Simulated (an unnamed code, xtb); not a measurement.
C3HFO: 4 structures ranked

4 gas-phase structures of C3HFO, found in a search over its isomers (lower ones may exist). Each was relaxed with GFN2-xTB:

A. `O=C1C=C1F`, a singlet
B. `C#CC(=O)F`, a singlet
C. `O=CC#CF`, a singlet
D. `O=C=C=CF`, a singlet

Which do you expect lowest at r2SCAN-D4/def2-SVP, and how would the others follow?

Calculated order at r2SCAN-D4/def2-SVP: B (0.000), D (0.099), A (0.722), C (1.315) eV.

Energies above the lowest of each column, in eV; the last columns are at BLYP-D3(BJ)/def2-SVP geometries and were run for some of them only (a dash: not run or not comparable):

```tsv
structure	GFN2-xTB	HF/STO-3G	r2SCAN-D4/def2-SVP	BLYP-D3(BJ)/def2-SVP	CCSD(T)/def2-TZVP
B	0.015	0.000	0.000	0.000	0.000
D	0.000	0.761	0.099	0.037	0.452
A	0.765	0.957	0.722	0.880	1.082
C	0.696	0.597	1.315	–	–
```

CCSD(T)/def2-TZVP puts B lowest of those it was run on; GFN2-xTB picks D. Frequencies (BLYP-D3(BJ)/def2-SVP) were run for A, B, D alone.

Over these structures GFN2-xTB departs from r2SCAN-D4/def2-SVP by 0.227 eV on average once a common shift is removed. The r2SCAN-D4/def2-SVP energy: about 0.67 s on a shared host (unnamed code, xtb 6.7.1).
